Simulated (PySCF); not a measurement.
**Shieldings and the share of exact exchange**

Molecule: SMILES CC(=C=C)C, C5H8.

Molfile (atoms numbered from 1):
```
C5H8
     RDKit          3D

 13 12  0  0  0  0  0  0  0  0999 V2000
    2.3420    0.4278    0.4078 C   0  0  0  0  0  0  0  0  0  0  0  0
    1.0730    0.1959    0.1867 C   0  0  0  0  0  0  0  0  0  0  0  0
   -0.2012   -0.0366   -0.0354 C   0  0  0  0  0  0  0  0  0  0  0  0
   -1.0649    0.9435   -0.7824 C   0  0  0  0  0  0  0  0  0  0  0  0
   -0.8678   -1.2967    0.4458 C   0  0  0  0  0  0  0  0  0  0  0  0
    2.6789    0.9517    1.3097 H   0  0  0  0  0  0  0  0  0  0  0  0
    3.1141    0.1071   -0.3011 H   0  0  0  0  0  0  0  0  0  0  0  0
   -0.5008    1.8324   -1.0934 H   0  0  0  0  0  0  0  0  0  0  0  0
   -1.9111    1.2695   -0.1542 H   0  0  0  0  0  0  0  0  0  0  0  0
   -1.4963    0.4718   -1.6815 H   0  0  0  0  0  0  0  0  0  0  0  0
   -1.7048   -1.0561    1.1229 H   0  0  0  0  0  0  0  0  0  0  0  0
   -0.1675   -1.9529    0.9788 H   0  0  0  0  0  0  0  0  0  0  0  0
   -1.2935   -1.8570   -0.4038 H   0  0  0  0  0  0  0  0  0  0  0  0
  1  2  2  0
  2  3  2  0
  3  4  1  0
  3  5  1  0
  1  6  1  0
  1  7  1  0
  4  8  1  0
  4  9  1  0
  4 10  1  0
  5 11  1  0
  5 12  1  0
  5 13  1  0
M  END
```

GIAO shieldings (ppm, equivalent atoms averaged) in PySCF on the PBE0-D3(BJ)/def2-SVP geometry, basis pcSseg-2, gas phase, non-relativistic:

```tsv
functional	exact exchange (%)	σ(C1)	σ(C4/C5)
BLYP	0	101.0	151.1
BP86	0	104.0	155.6
PBE	0	104.1	155.9
B3LYP	20	103.3	156.0
PBE0	25	107.0	161.4
BHandHLYP	50	107.2	161.9
HF	100	115.7	170.4
```

Q: Fit each shielding as a line in the percentage of exact exchange.

A: σ(C1) = 102.6 + 0.12 x (rms 1.4 ppm); σ(C4/C5) = 154.4 + 0.16 x (rms 1.9 ppm). The functionals also differ in their semilocal parts, which the line can't hold; Hartree–Fock has no correlation at all.

Q: What does the line predict for mPW1PW91 (25 %), and what does the run give?

A: σ(C1): 105.6 predicted, 106.2 computed; σ(C4/C5): 158.4 predicted, 160.8 computed ppm.

Timing: 8 timed runs behind this (inputs of 13 atoms) needed 13 to 38 s of wall time each (median 33 s), on one thread of Arm Neoverse V2 (where recorded). Of these: HF/pcSseg-2 NMR shielding, 13 s; mPW1PW91/pcSseg-2 NMR shielding, 26 s; PBE0/pcSseg-2 NMR shielding, 28 s; BP86/pcSseg-2 NMR shielding, 37 s; PBE/pcSseg-2 NMR shielding, 38 s; BHandHLYP/pcSseg-2 NMR shielding, 38 s. This isn't a like-for-like benchmark. Some hosts were shared with other jobs.
